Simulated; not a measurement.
System: sum formula BOCl2 (charge 0, doublet). It need not be the lowest isomer of its formula. 
Structure (B3LYP-D3(BJ)/def2-TZVP minimum search):
```
B
O 1 1.3237
Cl 1 1.7554 2 117.79
Cl 1 1.7554 2 117.79 3 180.00
```
Charge 0, spin multiplicity 2.


Wanted: enthalpy of formation at 298 K (from the atomisation energy, B3LYP-D3(BJ)/def2-TZVP harmonic zero-point and thermal terms from the program, and the atoms' enthalpies of formation in the G2/97 table, which holds older values for B and Si; no spin-orbit terms, and no core term in the frozen-core levels), in eV. Correlated levels leave the core frozen unless marked. UHF or UKS for open shells. No spin-orbit coupling. No relativistic terms. The coupled-cluster limit lacks core correlation, which all-electron functionals hold. CBS marks a two-point X^-3 extrapolation of the correlation energy; Hartree-Fock from the larger set (for Q and 5 zeta extrapolated as (X+1)exp(-9√X)).

| level | program | enthalpy of formation at 298 K (eV) |
|---|---|---|
| revPBE-D3(BJ)/def2-TZVPD | unnamed code + dftd3 | -3.94 |
| r2SCAN/def2-TZVPD | unnamed code | -4.18 |
| r2SCAN-D4/def2-TZVPD | unnamed code + dftd4 | -4.20 |
| B97M-V/def2-TZVPD | unnamed code | -4.14 |
| BHLYP-D3(BJ)/def2-TZVPD | unnamed code + dftd3 | -2.97 |
| r2SCANh-D4/def2-TZVPD | unnamed code + dftd4 | -3.98 |
| LC-wPBE/def2-TZVPD | unnamed code | -3.66 |

Question: Estimate the value at CCSD(T)/CBS(cc-pV(Q+d)Z,cc-pV(5+d)Z) as computed with an electronic-structure code.

Answer: -3.55 eV
